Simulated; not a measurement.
Input for the program: R-revPBE/def2-TZVPPD on CH4O (SMILES CO). Files ending in .json are basis or fitting sets from the Basis Set Exchange.

Input:
```yaml
crystal:
  periodic: [false, false, false]
  atoms:
    - {symbol: C, position_ang: [-0.15652583, 0.48939486, 0.21188033]}
    - {symbol: O, position_ang: [-0.17822663, -0.76300003, 0.90543363]}
    - {symbol: H, position_ang: [-0.03892973, 0.33832945, -0.86339618]}
    - {symbol: H, position_ang: [0.70400718, 1.03688556, 0.58944981]}
    - {symbol: H, position_ang: [-1.06008183, 1.07226993, 0.40661723]}
    - {symbol: H, position_ang: [-0.93561465, -1.27924997, 0.60774502]}
basis:
  gaussian:
    orbitals: def2-TZVPPD.json
hamiltonian:
  xc: {name: revPBE}
scf: {lower_state_search: off}
```

The log:

```
WARN dft: RAYON_NUM_THREADS=1 ignored (pool sized by the plan → 1); use --threads N
Functional definition: revPBE
these checks for a lower state are left out or cut short: stability, starts, cluster_reference, orbital_swaps, neighbouring_geometries, increment
integrals: 0.03 GiB planned
594 factors; their error is unknown
mean field: 0.38 GiB planned
mean field evaluation 1: about -3142.6896 eV, gradient 5.8e1 eV
mean field evaluation 2: about -3122.6012 eV, gradient 1.1e2 eV
mean field evaluation 4: about -3149.3018 eV, gradient 8.0e0 eV
mean field evaluation 8: about -3149.4260 eV, gradient 2.4e-2 eV
mean field evaluation 16: about -3149.4055 eV, gradient 1.2e-5 eV
mean field -3149.40545944 eV, -115.7385158908 hartree, gradient 2.4e-6 eV, S^2 0.000000; 0 other end points of the search recorded, 0 dependent functions left out
reference -3149.40551080 eV, -115.7385177783 hartree; 9, 9 occupied and 136, 136 virtual orbitals, 594 factors
Total energy: -3149.40551080 eV, -115.7385177783 hartree
Checks for a lower state left out: stability, starts, cluster_reference, orbital_swaps, neighbouring_geometries, increment
```

Self-consistency was reached.

Cost: about 1.1 core-seconds (a rough figure).
